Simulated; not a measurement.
**RPA@PBE0/cc-pVDZ run of C4H4O (SMILES C#COC=C)**

Aim: the vertical singlet–triplet gap of C4H4O at RPA@PBE0/cc-pVDZ, from 2 runs. 

Program for the calculation: unnamed code.

49 further runs of the same task are left out: 49 set aside as unsound or not needed. Runs told in other sessions of the task aren't counted.

## 1. Starting point

C4H4O: 9 atoms, total charge 0, spin state singlet. As SMILES, `C#COC=C`. The shape is that of a PBE0-D4/def2-TZVP optimisation. This is one conformer, not always the lowest.

Bond lengths: C1–C2 1.198 Å, C2–O3 1.295 Å, O3–C4 1.384 Å, C4–C5 1.319 Å, C1–H6 1.063 Å, C4–H7 1.081 Å, C5–H8 1.081 Å, C5–H9 1.083 Å. Angles: C1–C2–O3 177.5°, C2–O3–C4 118.3°, O3–C4–C5 125.6°, C2–C1–H6 179.3°, O3–C4–H7 109.0°, C5–C4–H7 125.4°, C4–C5–H8 119.0°, C4–C5–H9 121.9°, H8–C5–H9 119.1°.

## 2. A single-point energy at RPA@PBE0/cc-pVDZ

input.yaml

```yaml
crystal:
  periodic: [false, false, false]
  atoms:
    - {symbol: C, position_ang: [0.660200, 1.980200, 0.871800]}
    - {symbol: C, position_ang: [0.897000, 0.967400, 0.277900]}
    - {symbol: O, position_ang: [1.206000, -0.111200, -0.369100]}
    - {symbol: C, position_ang: [0.210700, -1.043500, -0.602500]}
    - {symbol: C, position_ang: [-1.047000, -0.935700, -0.221200]}
    - {symbol: H, position_ang: [0.461600, 2.882200, 1.397400]}
    - {symbol: H, position_ang: [0.630300, -1.876400, -1.148800]}
    - {symbol: H, position_ang: [-1.736800, -1.731900, -0.461900]}
    - {symbol: H, position_ang: [-1.407900, -0.073700, 0.325400]}
basis:
  gaussian: {orbitals: cc-pVDZ}
hamiltonian: {xc: pbe0}
correlation: {method: rpa, frozen_orbitals: {C: 1, H: 0, O: 1}}
accuracy: high
```

Started as:

```console
dft run input.yaml --threads 1 --pin off --max-ram 2610MiB --events-out events.jsonl --progress --plain --runs-dir runs
```

Standard output:

```text
Warning: RAYON_NUM_THREADS=1 ignored (pool sized by the plan → 1); use --threads N
Functional definition: PBE0
  name "PBE0"
  parameter a = 0.25
  parameter kappa = 0.804
  parameter beta = 0.06672455060314922
  exchange = (1 - a)*pbe_x(kappa = kappa, mu = beta*pi^2/3) + a*exact_x
  correlation = pbe_c(beta = beta)
2045 factors; integrals over basis functions are off by at most 3.0e-9 eV
mean field evaluation 1: about -6243.9593 eV, gradient 4.7e1 eV
mean field evaluation 2: about -6244.3386 eV, gradient 4.6e1 eV
mean field evaluation 4: about -6248.5517 eV, gradient 2.1e1 eV
mean field evaluation 8: about -6249.5837 eV, gradient 3.0e-1 eV
mean field evaluation 16: about -6249.5964 eV, gradient 2.0e-4 eV
mean field -6249.59644327 eV, -229.6684331615 hartree, gradient 4.7e-8 eV, S^2 0.000000; 0 other end points of the search recorded, 0 dependent functions left out
5 core orbitals not correlated: weight in the atoms' cores, before any rotation towards them, 1.000 or more for the frozen orbitals, at most 0.000 for the correlated occupied ones
reference -6218.67820105 eV, -228.5322087173 hartree; 13, 13 occupied and 72, 72 virtual orbitals, 2045 factors
Total energy: -6245.25530979 eV, -229.5088994487 hartree
```

Wall time 11 s (1 thread of Arm Neoverse V2, shared host); peak memory 0.34 GiB.

## 3. The triplet, same level

run.yaml

```yaml
crystal:
  periodic: [false, false, false]
  atoms:
    - {symbol: C, position_ang: [0.660200, 1.980200, 0.871800]}
    - {symbol: C, position_ang: [0.897000, 0.967400, 0.277900]}
    - {symbol: O, position_ang: [1.206000, -0.111200, -0.369100]}
    - {symbol: C, position_ang: [0.210700, -1.043500, -0.602500]}
    - {symbol: C, position_ang: [-1.047000, -0.935700, -0.221200]}
    - {symbol: H, position_ang: [0.461600, 2.882200, 1.397400]}
    - {symbol: H, position_ang: [0.630300, -1.876400, -1.148800]}
    - {symbol: H, position_ang: [-1.736800, -1.731900, -0.461900]}
    - {symbol: H, position_ang: [-1.407900, -0.073700, 0.325400]}
basis:
  gaussian:
    orbitals: cc-pVDZ
magnetization:
  spin_polarized: true
  initial_magnetization: 2
hamiltonian:
  xc: pbe0
correlation:
  method: rpa
  frozen_orbitals: {C: 1, H: 0, O: 1}
accuracy: high
```

Started as:

```console
dft run run.yaml --threads 1 --pin off --max-ram 2610MiB --events-out events.jsonl --progress --plain --runs-dir runs
```

Standard output, cut to the lines that bear on the results:

```text
Warning: RAYON_NUM_THREADS=1 ignored (pool sized by the plan → 1); use --threads N
Functional definition: PBE0
  name "PBE0"
[...]
2045 factors; integrals over basis functions are off by at most 3.0e-9 eV
[...]
mean field -6245.24408772 eV, -229.5084870453 hartree, gradient 8.2e-8 eV, S^2 2.008717; 2 other end points of the search recorded, 0 dependent functions left out
5 core orbitals not correlated: weight in the atoms' cores, before any rotation towards them, 1.000 or more for the frozen orbitals, at most 0.000 for the correlated occupied ones
reference -6214.79536699 eV, -228.3895171972 hartree; 14, 12 occupied and 71, 73 virtual orbitals, 2045 factors
Total energy: -6240.61304464 eV, -229.3382993512 hartree
```

It took 22 s on 1 thread of Arm Neoverse V2, shared host; peak memory 0.48 GiB.

## 4. Results

Level: RPA@PBE0/cc-pVDZ, 5 core orbitals frozen.

```
                                        quantity          value
                           singlet: total energy  -229.50890 Eh
       singlet: RPA correlation energy (valence)     -976.7 mEh
                           triplet: total energy  -229.33830 Eh
       triplet: RPA correlation energy (valence)     -948.8 mEh
      triplet: ⟨S²⟩ of the reference determinant          2.009
vertical energy of the triplet above the singlet       4.642 eV
```

In words: At this shape the triplet lies 4.64 eV (107 kcal/mol) above the singlet.
